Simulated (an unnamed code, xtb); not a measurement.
One start relaxed at several levels (xtb for GFN2-xTB, else the unnamed code in def2-TZVP; correlated levels with the program's default frozen cores; the unnamed code runs restricted): AlCl3, start shape: trigonal planar.

```xyz
4

Al     0.0000     0.0000     0.0000
Cl    -0.1171     1.6327    -1.4986
Cl    -1.7665    -0.4852     1.2527
Cl     1.8836    -1.1474     0.2459
```
Charge 0, spin multiplicity 1.

MP2 started from a stationary point reached with PBE0/def2-TZVP. Bonds are judged by distance (1.2 times the sum of covalent radii, 1.32 for bridging hydrogen, 1.5 where pieces are held stiffly; atoms across a flat four-ring of two O, N, S or halogen bridges, and doubly bridged s-block atoms, are not joined).

```tsv
level	first stationary point	lowering from it (kcal/mol)	final structure	point group	Al–Cl bonds (Å)	lowest mode (cm⁻¹)	rough cost (core-s, shared machine)
GFN2-xTB	minimum	0.0	same bonds, trigonal planar	D3h	2.030	115	-
PBE	minimum	0.0	same bonds, trigonal planar	D3h	2.085	139	30
PBE0	minimum	0.0	same bonds, trigonal planar	D3h	2.070	144	40
MP2	minimum	0.0	same bonds, trigonal planar	D3h	2.074	146	80 (from a pre-relaxed start)
```
